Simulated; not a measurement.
Input (r2SCAN/def2-TZVPD):

Input:
```yaml
crystal:
  periodic: [false, false, false]
  atoms:
    - {symbol: C, position_ang: [0.00000000, -0.00000000, 0.00000000]}
    - {symbol: C, position_ang: [-0.00417723, 0.75450823, 1.26976351]}
    - {symbol: C, position_ang: [-0.00404543, -0.77165127, 1.25941949]}
    - {symbol: C, position_ang: [0.76720458, 0.00862060, -1.26211027]}
    - {symbol: C, position_ang: [-0.75898192, 0.00852243, -1.26707274]}
    - {symbol: H, position_ang: [-0.91665785, 1.25361755, 1.57173539]}
    - {symbol: H, position_ang: [0.90625614, 1.25373480, 1.57766269]}
    - {symbol: H, position_ang: [-0.91643948, -1.27496555, 1.55459713]}
    - {symbol: H, position_ang: [0.90647452, -1.27484830, 1.56052443]}
    - {symbol: H, position_ang: [1.26948429, -0.90074418, -1.56819650]}
    - {symbol: H, position_ang: [1.26932686, 0.92213758, -1.55584135]}
    - {symbol: H, position_ang: [-1.25914353, -0.90090683, -1.57641846]}
    - {symbol: H, position_ang: [-1.25930095, 0.92197493, -1.56406331]}
basis:
  gaussian:
    orbitals: def2-TZVPD
hamiltonian:
  xc: {name: r2SCAN}
total_charge: 1
magnetization: {spin_polarized: true, initial_magnetization: 1}
```

Output:

```
WARN dft: RAYON_NUM_THREADS=4 ignored (pool sized by the plan → 4); use --threads N
Functional definition: r2SCAN
integrals: 0.16 GiB planned
1278 factors; their error is unknown
mean field: 1.84 GiB planned
mean field evaluation 1: about -5286.1850 eV, gradient 5.8e1 eV
mean field evaluation 2: about -5268.9889 eV, gradient 8.1e1 eV
mean field evaluation 4: about -5301.8162 eV, gradient 1.2e1 eV
mean field evaluation 8: about -5302.6417 eV, gradient 2.5e-1 eV
mean field evaluation 16: about -5302.5700 eV, gradient 1.0e-2 eV
mean field evaluation 32: about -5302.0917 eV, gradient 1.3e-1 eV
mean field evaluation 64: about -5302.5700 eV, gradient 5.1e-6 eV
mean field -5302.56995034 eV, -194.8658514641 hartree, gradient 8.9e-6 eV, S^2 0.758504; 5 other end points of the search recorded, 0 dependent functions left out
reference -5302.56996486 eV, -194.8658519977 hartree; 19, 18 occupied and 238, 239 virtual orbitals, 1278 factors
Total energy: -5302.56996486 eV, -194.8658519977 hartree
```
